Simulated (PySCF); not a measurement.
The first ionisation energy along the alkaline earths

All values are computed (PySCF 2.14, energy differences of UHF-based or UKS calculations, no spin-orbit coupling). Values in eV. The last column holds reference values (NIST; (s) semi-empirical, (t) theoretical, else measured). Unmarked ones compare directly (S terms, centres of terms, or small fine structure); those marked * lie between the lowest fine-structure levels and include a spin-orbit shift.

```tsv
element	configurations	LDA	MP2 (valence)	SCS-MP2 (valence and next inner shell)	CCSD(T) (valence)	CCSDT (valence)	CCSD (valence and next inner shell)	reference
Be (aug-cc-pCVTZ-DK, spin-free X2C)	[He] 2s2 → [He] 2s1	9.027	8.826	9.008	9.290	9.290	9.293	9.323
Mg (aug-cc-pCVTZ-DK, spin-free X2C)	[Ne] 3s2 → [Ne] 3s1	7.730	7.264	7.484	7.535	7.535	7.576	7.646
Ca (aug-cc-pwCVTZ-X2C, spin-free X2C)	[Ar] 4s2 → [Ar] 4s1	6.240	5.692	6.021	5.918	5.918	6.019	6.113
Sr (aug-cc-pwCVTZ-X2C, spin-free X2C)	[Kr] 5s2 → [Kr] 5s1	5.870	5.259	5.614	5.451	5.451	5.588	5.695
Ba (aug-cc-pwCVTZ-X2C, spin-free X2C)	[Xe] 6s2 → [Xe] 6s1	5.376	4.748	5.112	4.926	4.926	5.078	5.212
Ra (aug-cc-pwCVTZ-X2C, spin-free X2C)	[Rn] 7s2 → [Rn] 7s1	n/a	4.763	5.147	4.905	4.905	5.113	5.278
```

```json
{"method": "LDA", "elements": "5", "mean error (eV)": "0.051", "mean absolute error (eV)": "0.169", "largest error (eV)": "-0.296"}
{"method": "MP2 (valence)", "elements": "6", "mean error (eV)": "-0.452", "mean absolute error (eV)": "0.452", "largest error (eV)": "-0.516"}
{"method": "SCS-MP2 (valence and next inner shell)", "elements": "6", "mean error (eV)": "-0.147", "mean absolute error (eV)": "0.147", "largest error (eV)": "-0.314"}
{"method": "CCSD(T) (valence)", "elements": "6", "mean error (eV)": "-0.207", "mean absolute error (eV)": "0.207", "largest error (eV)": "-0.374"}
{"method": "CCSDT (valence)", "elements": "6", "mean error (eV)": "-0.207", "mean absolute error (eV)": "0.207", "largest error (eV)": "-0.374"}
{"method": "CCSD (valence and next inner shell)", "elements": "6", "mean error (eV)": "-0.100", "mean absolute error (eV)": "0.100", "largest error (eV)": "-0.165"}
```

Errors include the incompleteness of the basis and the frozen core.

"Valence" correlates the outer s and p shells and, in groups 3 to 12 and the f block, the outer d or f shell, open or full, or the next shell where the ion has no valence electron left; the wider scheme adds the next inner shell.
